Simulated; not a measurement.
We consider CsCl-type TlCl, described by r²SCANh (plane waves, PAW).

Input:

Input:
```yaml
crystal:
  lattice:
    - [3.8400735949, 0.0, 0.0]
    - [0.0, 3.8400735949, 0.0]
    - [0.0, 0.0, 3.8400735949]
  atoms:
    - { symbol: Tl, position: [0.0, 0.0, 0.0] }
    - { symbol: Cl, position: [0.5, 0.5, 0.5] }
basis:
  ecutwfc: 520
  ecutrho_ratio: 4
  xc_grid: 3
kpoints:
  mp_grid: { grid: [8, 8, 8] }
hamiltonian:
  xc: r2scanh
  dispersion: none
  pseudopotentials: { kind: paw }
scf:
  occupations: { method: fermi_dirac, width: 0.01 }
  convergence: { dr2_threshold: 0.0000000002 }
output:
  forces: true
  stress: true
  eigenvalues: true
```

Excerpt of the program's output:

```
WARN output.stress: scf.exx.energy_threshold = 1e-6 eV is looser than the 2e-8 eV advised for a stress under a hybrid functional (1e-8 eV for each atom of the …
Crystal: 2 atoms, lattice volume = 56.626 Å³
Basis set: ecut = 520 eV, 1503 PW (Γ), exchange–correlation on 90×90×90 points (27 copies of the dense FFT grid, shifted against one another)
Bands: 14, of which v1, the nominal top of the filled ones, is band 10 counted from 1 (9 counted from 0)
Symmetry: 48 space group operations
Space group: Pm-3m (ITA 221), of the structure as read, at distance tolerance 3.8e-5 Å
k-points: 35 of 512
Functional: x = r2scan, c = r2scan; τ floored in thin density (d = 2e-4 eV/Å³), warm-up for x = 0.9 r2scan + 0.1 exact, c = r2scan; τ floored in thin density (d = 2e-4 eV/Å³)
SCF iter   1: F=—  HF=-12544.458051 eV  |F-HF|=—  |Δ(HF+E_count)|=         —  Δρ=6.82e-3  dr2=2.05e-2  dr2_τ=2.65e-3
SCF iter   2: F=—  HF=-12544.455788 eV  |F-HF|=—  |Δ(HF+E_count)|=   2.26e-3  Δρ=1.75e-3  dr2=1.59e-3  dr2_τ=5.35e-4
  ...
Crystal: 2 atoms, lattice volume = 56.626 Å³
Initial density: handed on by an earlier stage of this run
Functional: x = 0.9 r2scan + 0.1 exact, c = r2scan; τ floored in thin density (d = 2e-4 eV/Å³)
Crystal: 2 atoms, lattice volume = 56.626 Å³
SCF iter   3: F=—  HF=-12543.306343 eV  |F-HF|=—  |Δ(HF+E_count)|=   3.37e-9  Δρ=5.18e-7  dr2=3.00e-10  dr2_τ=1.23e-11
SCF iter   4: F=-12543.306343 eV  HF=-12543.306343 eV  |F-HF|=3.64e-12  |Δ(HF+E_count)|=  8.00e-11  Δρ=7.81e-8  dr2=2.32e-12  dr2_τ=2.60e-13
SCF 3 converged in 4 iterations: F = -12543.306343 eV  dr2 = 2.32e-12
Free energy (F): -12543.306343 eV
Internal energy: -12543.306343 eV  (E = F + TS)
E sigma→0 (E₀):  -12543.306343 eV
Fermi energy:    6.037191 eV
--- Forces (eV/Å), atoms counted from 1 ---
  atom   1  Tl    -0.00000000     0.00000000    -0.00000000
  atom   2  Cl     0.00000000    -0.00000000    -0.00000000
--- Stress (GPa, compression-positive) ---
       -0.000036      -0.000000       0.000000
       -0.000000      -0.000036      -0.000000
        0.000000      -0.000000      -0.000036
  P = ⅓ Tr σ = -0.0000 GPa (-0.000 kbar)
```

The PAW data were made under PBE.

The result took around 4 core-minutes (rough).
